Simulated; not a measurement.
Reaction: C3H4 (SMILES C#CC) → C2H (SMILES [C]#C, doublet) + CH3 (SMILES [CH3], doublet) (the C-C bond breaks)
Each species at its own B3LYP-D3(BJ)/def2-TZVP minimum.

Wanted: bond dissociation energy (electronic), in kcal/mol. UHF or UKS for unpaired electrons; spin-orbit terms are left out. CBS(X,Y): correlation extrapolated as X^-3, Hartree-Fock from the larger set (Q,5: extrapolated as (X+1)exp(-9√X)). A bracket is a step between two methods taken in the basis named. The functionals are non-relativistic, so their misses hold any scalar relativity. Double hybrids freeze cores in their MP2 part. '+ core + X2C': CCSD(T) terms for core correlation (cc-pwCVTZ) and scalar relativity (cc-pVTZ-DK). The UHF reference of C2H ([C]#C, doublet) is spin-contaminated (<S^2> up to 0.36 over the pure value in the sets run).

CCSD(T)/CBS(cc-pVQZ,cc-pV5Z) + [CCSDT(Q) - CCSD(T)]/cc-pVDZ + core + X2C gives 131.6 kcal/mol.

### Question
What does PBE/def2-TZVPD give here, and how do the other levels compare?

### Answer
PBE gives 134.2 kcal/mol, 2.6 kcal/mol above it. Differences of the others: r2SCAN/def2-TZVPD -4.9; PBE0/def2-TZVPD 1.3; wB97M-V/def2-TZVPD 4.3; B2PLYP/def2-TZVPD 0.4; CCSD(T)/CBS(cc-pVQZ,cc-pV5Z) + core + X2C 0.8 kcal/mol.
